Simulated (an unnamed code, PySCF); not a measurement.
Molecule: C₅H₁₀O, charge 0, multiplicity 1. SMILES: CCCCC=O
Structure (B3LYP-D3(BJ)/def2-TZVP (unnamed code) minimum search):
```
C
H 1 1.0931
H 1 1.0931 2 105.69
C 1 1.5212 2 109.16 3 117.29
H 4 1.0983 1 111.42 2 64.30
H 4 1.0983 5 104.53 1 -120.46
C 4 1.5036 5 106.87 6 -113.07
O 7 1.2038 4 125.09 5 -124.27
H 7 1.1118 8 120.25 4 180.00
C 1 1.5266 2 109.86 3 -118.47
H 10 1.0952 1 109.35 2 -64.19
H 10 1.0952 11 106.08 1 117.82
C 10 1.5257 11 109.53 12 118.12
H 13 1.0914 10 111.47 11 -57.97
H 13 1.0925 14 107.81 10 122.09
H 13 1.0925 14 107.81 15 115.82
```

PBE beside other levels, property by property. Valence correlation only, unless marked. Open shells are spin-unrestricted. No spin-orbit coupling. No relativistic terms. CBS marks a two-point X^-3 extrapolation of the correlation energy; Hartree-Fock from the larger set. The bracket is a focal-point correction in the basis named. Rows marked 298 K are enthalpies with B3LYP-D3(BJ) harmonic zero-point and thermal terms from PySCF. Enthalpies of formation rest on the atoms' values in the G2/97 table (older ones for B and Si), with no core term in the frozen-core levels. Vertical energies are electronic, to the SCF solution reached for that spin. The coupled-cluster column (unnamed code) is a level with limits of its own: (a) RI-MP2/CBS(aug-cc-pVTZ,aug-cc-pVQZ)+[CCSD(T)-MP2]/aug-cc-pVTZ; (b) CCSD(T)/CBS(cc-pVTZ,cc-pVQZ).

```json
[
 {"property": "proton affinity at O, enthalpy at 298 K, to CCCCC=[OH+] (kcal/mol)", "wB97M-V/def2-TZVPD (unnamed code)": "188.5", "wB97X-V/def2-TZVPD (unnamed code)": "191.3", "B2PLYP-D3(BJ)/def2-TZVPD (unnamed code + dftd3)": "189.0", "coupled cluster": "189.3 (b)", "measured": "-"},
 {"property": "enthalpy of formation at 298 K by atomisation (kcal/mol)", "wB97M-V/def2-TZVPD (unnamed code)": "-55.4", "wB97X-V/def2-TZVPD (unnamed code)": "-54.1", "B2PLYP-D3(BJ)/def2-TZVPD (unnamed code + dftd3)": "-40.1", "coupled cluster": "-51.5 (b)", "measured": "-54.6"},
 {"property": "C-C bond dissociation enthalpy, 298 K, to [CH2]C + [CH2]CC=O (kcal/mol)", "wB97M-V/def2-TZVPD (unnamed code)": "88.2", "wB97X-V/def2-TZVPD (unnamed code)": "88.4", "B2PLYP-D3(BJ)/def2-TZVPD (unnamed code + dftd3)": "84.9", "coupled cluster": "88.7 (a)", "measured": "-"},
 {"property": "vertical ionisation energy to the doublet (eV)", "wB97M-V/def2-TZVPD (unnamed code)": "9.87", "wB97X-V/def2-TZVPD (unnamed code)": "9.86", "B2PLYP-D3(BJ)/def2-TZVPD (unnamed code + dftd3)": "9.89", "coupled cluster": "10.08 (a)", "measured": "-"},
 {"property": "vertical triplet-singlet gap (eV)", "wB97M-V/def2-TZVPD (unnamed code)": "3.90", "wB97X-V/def2-TZVPD (unnamed code)": "3.85", "B2PLYP-D3(BJ)/def2-TZVPD (unnamed code + dftd3)": "3.95", "coupled cluster": "4.09 (a)", "measured": "-"}
]
```

Measured values: CRC Handbook, as tabulated in the package chemicals; they hold spin-orbit effects, and any other conformers, which all levels lack, and core correlation, which the frozen-core levels lack. This is an older compilation, not checked against later work.

Q: What does PBE/def2-TZVPD (unnamed code) give for each property, and on which side of the measured value, or else of coupled cluster, does it fall?

A: 
- proton affinity at O, enthalpy at 298 K, to CCCCC=[OH+]: PBE lies 1.6 kcal/mol above coupled cluster; PBE gives 190.9 kcal/mol.
- enthalpy of formation at 298 K by atomisation: PBE lies 26.7 kcal/mol below the measured value; PBE gives -81.3 kcal/mol.
- C-C bond dissociation enthalpy, 298 K, to [CH2]C + [CH2]CC=O: PBE lies 5.7 kcal/mol below coupled cluster; PBE gives 83.0 kcal/mol.
- vertical ionisation energy to the doublet: PBE lies 0.76 eV below coupled cluster; PBE gives 9.32 eV.
- vertical triplet-singlet gap: PBE lies 0.39 eV below coupled cluster; PBE gives 3.70 eV.
